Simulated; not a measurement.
# The cluster P₄+ (doublet): inputs that go wrong

Aim: try 2 inputs for the cluster P₄+ (doublet) as typed, read how each ends, and find what has to change.

Program: an electronic-structure code, Gaussian basis. Level of theory: the settings change from run to run. These are calculated values, not measurements.

## Step 1: The relaxed structure

The geometry comes from an earlier relaxation with PBE-D4 in a triple-zeta def2 set; it is a stationary point.

4 atoms, charge 1, spin multiplicity 2.

Atoms are counted from 1 here; the program's logs count them from 0.

Bond lengths: P1–P2 2.175 Å, P1–P3 2.406 Å, P1–P4 2.175 Å, P2–P3 2.175 Å, P2–P4 2.405 Å, P3–P4 2.175 Å. Angles: P2–P1–P3 56.4°, P2–P1–P4 67.1°, P3–P1–P4 56.4°, P1–P2–P3 67.2°, P1–P2–P4 56.4°, P3–P2–P4 56.4°, P1–P3–P2 56.4°, P1–P3–P4 56.4°, P2–P3–P4 67.1°, P1–P4–P2 56.4°, P1–P4–P3 67.2°, P2–P4–P3 56.4°.

## Step 2: Input 1

Input file in.yaml:

```yaml
crystal:
  periodic: [false, false, false]
  atoms:
    - {symbol: P, position_ang: [-0.364538, -1.330887, 0.048278]}
    - {symbol: P, position_ang: [-0.006676, 0.395029, 1.322429]}
    - {symbol: P, position_ang: [1.245213, 0.384580, -0.455656]}
    - {symbol: P, position_ang: [-0.874000, 0.551287, -0.915051]}
basis:
  gaussian: {orbitals: LANL2DZ, point_charges: [{charge: 1.00, position_ang: [6.026, -0.480, -0.404]}]}
total_charge: 1
magnetization: {spin_polarized: true, initial_magnetization: 1}
hamiltonian: {xc: {name: B97M-V}}
scf: {lower_state_search: off}
```

The run is started by

```
dft run in.yaml --threads 4 --pin off --events-out ev --progress --plain --max-ram 3916MiB
```

Output:

```text
Error: <dir> can't be read: No such file or directory (os error 2)
```

Wall time 0.05 s (4 threads of Intel Xeon at 2.80GHz, shared host).

Diagnosis: The program refused the input before any cycle. The line that matters: «<dir> can't be read: No such file or directory (os error 2)» The program finds no basis under the name given. What to do: choose a basis that the program's library holds for every element.

## Step 3: Input 2

Input file in.yaml:

```yaml
crystal:
  periodic: [false, false, false]
  atoms:
    - {symbol: D, position_ang: [-0.349956, -1.277651, 0.046347]}
    - {symbol: P, position_ang: [-0.006409, 0.379228, 1.269532]}
    - {symbol: P, position_ang: [1.195405, 0.369197, -0.437430]}
    - {symbol: P, position_ang: [-0.839040, 0.529236, -0.878449]}
basis:
  gaussian: {orbitals: cc-pVDZ, fitting: {mean_field: cc-pVTZ-jkfit}, final_grid: {core_spheres: 5, valence_spheres: 4, degree: 11}}
total_charge: 2
hamiltonian: {xc: {name: PBE0}}
output: {forces: true}
```

Launched as before.

Output:

```text
Error: YAML parse error: error: line 4 column 16: `D` is not an element symbol (H … Og, case-exact)
 --> <input>:4:16
  |
2 |   periodic: [false, false, false]
3 |   atoms:
4 |     - {symbol: D, position_ang: [-0.349956, -1.277651, 0.046347]}
  |                ^ `D` is not an element symbol (H … Og, case-exact)
5 |     - {symbol: P, position_ang: [-0.006409, 0.379228, 1.269532]}
6 |     - {symbol: P, position_ang: [1.195405, 0.369197, -0.437430]}
  |
```

Run time: 0.05 s. Hardware: 4 threads of Intel Xeon at 2.80GHz, shared host.

**Diagnosis.** The program refused the input. An element symbol is wrong. It also asks for charge 2 and multiplicity 1, another species or state than the molecule above. Its coordinates are also moved off the relaxed structure. To mend it, correct the symbol, and set charge and spin to those of the species named.

## Step 4: How the tries ended

```csv
input,level,ended,cause,time
1,B97M-V/LANL2DZ,refused,the program finds no basis under the name given,0.05 s
2,PBE0/cc-pVDZ,refused,an element symbol is wrong,0.05 s
```

In words: 2 refused. A refusal costs next to no computing time.
